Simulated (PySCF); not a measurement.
TDDFT excited states: C4H11N

Species: butylamine, C4H11N.
InChI=1S/C4H11N/c1-2-3-4-5/h2-5H2,1H3

The calculation used TDDFT CAM-B3LYP/def2-SVPD, vertical, gas phase, core orbitals frozen in the response in PySCF 2.14.0, density-fitted response routines. Geometry: PBE0-D3(BJ)/def2-SVP, one conformer, isolated molecule. Torsions of this conformer, `[CH3:1][CH2:2][CH2:3][CH2:4][NH2:5]`: C1–C2–C3–C4 179°, C2–C3–C4–N5 178°, H–N5–C4–C3 64°, H–N5–C4–C3 -179°.

Problem. List the vertical singlet excitations with oscillator strengths and describe the spectrum.

Solution. 

| state | E (eV) | E (hartree) | f | \|μ\| (D) | main configurations (H = HOMO, L = LUMO) |
| --- | --- | --- | --- | --- | --- |
| S1 | 6.34 | 0.2330 | 0.011 | 0.68 | H→L (56%), H→L+1 (36%) |
| S2 | 7.44 | 0.2734 | 0.013 | 0.67 | H→L+2 (64%), H→L+3 (14%), H→L+5 (11%) |
| S3 | 7.55 | 0.2773 | 0.015 | 0.72 | H→L (31%), H→L+3 (31%), H→L+1 (21%) |
| S4 | 8.16 | 0.2999 | 0.061 | 1.40 | H→L+4 (53%), H→L+3 (12%), H→L+7 (11%) |
| S5 | 8.50 | 0.3124 | 0.0090 | 0.53 | H→L+4 (26%), H→L+1 (25%), H→L+3 (17%) |
| S6 | 8.82 | 0.3243 | 0.0008 | 0.15 | H-1→L (78%), H-1→L+1 (8%) |
| S7 | 8.91 | 0.3273 | 0.010 | 0.56 | H→L+5 (51%), H→L+6 (16%), H→L+2 (11%) |
| S8 | 9.17 | 0.3370 | 0.0052 | 0.38 | H-2→L (61%), H-1→L+1 (10%), H→L+6 (8%) |
| S9 | 9.19 | 0.3378 | 0.0021 | 0.25 | H→L+6 (54%), H-2→L (13%), H→L+5 (9%) |
| S10 | 9.25 | 0.3400 | 0.0049 | 0.37 | H-3→L (60%), H-3→L+1 (9%), H-2→L+1 (9%) |

Triplets (Tamm–Dancoff): T1 6.03 eV, H→L (50%), H→L+1 (37%); T2 7.25 eV, H→L+2 (52%), H→L+3 (18%), H→L+5 (13%); T3 7.36 eV, H→L+3 (32%), H→L (31%), H→L+2 (11%); T4 7.93 eV, H→L+4 (56%), H→L+7 (12%), H→L+1 (10%).

The lowest singlet lies at 6.34 eV (196 nm, vacuum ultraviolet) and is weak; its leading configuration is HOMO→LUMO (56%). The strongest level in the table is S4 at 8.16 eV (152 nm, f = 0.061). Löwdin shares by element: HOMO nitrogen 62%, carbon 14% or more, hydrogen 13% or more; LUMO carbon 45% (atoms not listed hold the other 55%). Of the 10 states listed, 5 reach f = 0.01 and none stays under 0.0005. The listed states span 2.91 eV, and the widest gap between neighbours is 1.10 eV (S1 to S2). Weighted by f, the mean energy of these states is 8.05 eV. All these states lie below the vertical ionisation energy of 9.43 eV (ΔSCF). Singlets were solved by full linear response, triplets in the Tamm–Dancoff approximation.

Timing: the TDDFT CAM-B3LYP/def2-SVPD run behind this (16 atoms in its input) took 50 s (wall time) on one thread (processor not recorded).
